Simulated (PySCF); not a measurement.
Gas-phase reaction: 2 C2HF3 + C2H4 = 3 CH2CF2

Energies from PySCF, thermal terms from the rigid-rotor harmonic-oscillator model, ideal gas at 1 bar. † marks an energy on the PBE0/def2-TZVP geometry and frequencies; other levels use their own. CCSD(T) freezes the core. 6-31G* has spherical d functions here. All species are closed-shell singlets. B3LYP is the form with VWN-RPA correlation. CCSD(T) isn't extrapolated to the basis-set limit.

```csv
level,"ΔH°(298 K), kJ"
B3LYP/6-31G*,-112
CCSD(T)/def2-TZVPP†,(withheld)
HF/6-31G*,-117
M06-2X/def2-TZVP†,-115
PBE0/def2-TZVP,(withheld)
```

Problem. Fill in the missing entries.

Solution. 
- CCSD(T)/def2-TZVPP†, ΔH°(298 K), kJ: -109
- PBE0/def2-TZVP, ΔH°(298 K), kJ: -114
